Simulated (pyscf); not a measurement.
# Four-centre exchange: HO–PH₂ + gallane (GaH₃) -> HO–PH₂ + gallane (GaH₃)

Gas phase, singlet surface, charge 0. Bonds broken: P1–H3, Ga6–H7. Bonds formed: P1–H7, H3–Ga6. PySCF, gas phase, ωB97X-D3(BJ)/def2-SVP geometries. Correlated levels are frozen-core, on RHF or UHF. ΔMP2 is the change of the MP2 total energy from the triple- to the quadruple-zeta basis.

Transition state (Å):

```xyz
9

P     -1.3824    -1.0250    -0.0029
O     -0.4197    -1.2614     1.3487
H     -1.7644     0.2007    -1.0623
H     -2.3417    -0.2504     0.7353
H     -0.4494    -0.5425     1.9918
Ga    -0.2225     0.7896    -1.5175
H      0.2492    -0.4775    -0.5736
H     -0.0794     0.3500    -3.0012
H     -0.0253     2.1749    -0.8315
```

One imaginary mode, 598i cm⁻¹; descent along it reached the two sides named, in the forms told below.

```json
[
 {"bond": "P1–H3", "change": "breaks", "reactant side (Å)": "1.458", "saddle": "1.665", "product side": "3.4"},
 {"bond": "Ga6–H7", "change": "breaks", "reactant side (Å)": "1.566", "saddle": "1.649", "product side": "2.079"},
 {"bond": "P1–H7", "change": "forms", "reactant side (Å)": "3.8", "saddle": "1.813", "product side": "1.445"},
 {"bond": "H3–Ga6", "change": "forms", "reactant side (Å)": "2.100", "saddle": "1.712", "product side": "1.574"}
]
```

Electronic energies relative to the separated reactants (kcal/mol):

| level | barrier | reaction energy | reverse barrier |
|---|---|---|---|
| ωB97X-D3(BJ)/def2-TZVP | 21.2 | 0.0 | 21.2 |
| PBE/def2-TZVP | 15.5 | 0.0 | 15.5 |
| r²SCAN/def2-TZVP | 16.6 | 0.0 | 16.6 |
| B3LYP-D3(BJ)/def2-TZVP | 22.2 | 0.0 | 22.2 |
| PBE0-D3(BJ)/def2-TZVP | 18.1 | 0.0 | 18.1 |
| M06-2X/def2-TZVP | 22.4 | 0.0 | 22.4 |
| ωB97M-D3(BJ)/def2-TZVP | 23.9 | 0.0 | 23.9 |
| HF/def2-TZVP | 44.5 | 0.0 | 44.5 |
| MP2/def2-QZVPP | 22.1 | 0.0 | 22.1 |
| CCSD/def2-TZVPP | 27.1 | 0.0 | 27.1 |
| CCSD(T)/def2-TZVPP | 23.8 | 0.0 | 23.8 |
| CCSD(T)/def2-TZVPP + ΔMP2(QZVPP) | 22.6 | 0.0 | 22.6 |

With CCSD(T)/def2-TZVPP + ΔMP2(QZVPP) energies and thermal terms (ideal gas, 1 atm, RRHO with modes under 100 cm⁻¹ raised to 100, one conformer, R ln 2 for chiral ones without a mode under 150 cm⁻¹), in kcal/mol:

```
T (K)   ΔH‡   ΔG‡   ΔH   ΔG
-----  ----  ----  ---  ---
298    23.1  33.5  0.0  0.0
600    23.3  44.1  0.0  0.0
900    23.9  54.3  0.0  0.0
1200   24.5  64.3  0.0  0.0
```

On the reactant side the descent ends in a bound adduct, 8.3 kcal/mol under the separated species and 29.5 kcal/mol under the saddle at ωB97X-D3(BJ)/def2-TZVP. On the product side the descent ends in a complex (not fully relaxed), 6.3 kcal/mol under the separated species and 27.5 kcal/mol under the saddle at ωB97X-D3(BJ)/def2-TZVP. At the saddle there is also a short Ga–P contact that neither side keeps. The same reactants have a lower exit, to H₂P–O–GaH₂ + H₂ (barrier +8.8 kcal/mol at ωB97M-D3(BJ)/def2-TZVP, against +23.9 kcal/mol here). This is the saddle that the search found; another between the same sides may lie lower. The CCSD(T) − MP2 part came from the unnamed code, without density fitting, on the same reference. The frozen core leaves the outer d or s,p core shells of the metals and heavy elements correlated in the MP2 and CC values, and def2-TZVPP describes them poorly, which can shift differences by a few kcal/mol. Elements up to Kr have no core potential and no relativistic terms here.
